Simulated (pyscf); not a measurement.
This saddle point was located with ωB97X-D3(BJ)/def2-SVP in PySCF.

```
C
H 1 1.1940
H 1 1.1940 2 86.21
H 1 1.1956 2 86.08 3 150.94
H 1 1.1956 2 149.96 4 -75.52
Si 1 1.8684 2 108.41 4 100.90
H 6 1.4785 1 111.75 2 -133.99
Cl 6 2.0569 7 108.41 1 121.20
Cl 6 2.0569 7 108.41 1 -121.21
```
Charge 0, spin multiplicity 2.

Surface: doublet, charge 0. Lowest wavenumbers (cm⁻¹): 1389i, 77, 182, 196, 256.

Task: Which two sides does it connect, and which bonds change?

Result: H₃C–SiH(Cl)–Cl + H• ⇌ H₃C–SiH(Cl)–Cl + H•, a substitution at C read from left to right: C–H broken and C–H formed. At ωB97M-D3(BJ)/def2-TZVP it lies +2.08 eV from the left side and +2.08 eV from the right (each side as separated species at their lowest minima found). The same reactants have a lower exit, to H₃C–Si•(Cl)–Cl + H₂ (barrier +0.21 eV at ωB97M-D3(BJ)/def2-TZVP, against +2.08 eV here). Another saddle between the same species, by other bonds, lies lower (0.59 eV against 2.08 eV at ωB97M-D3(BJ)/def2-TZVP). The angle at the attacked C is 86°: a side-on saddle, likely not the lowest.
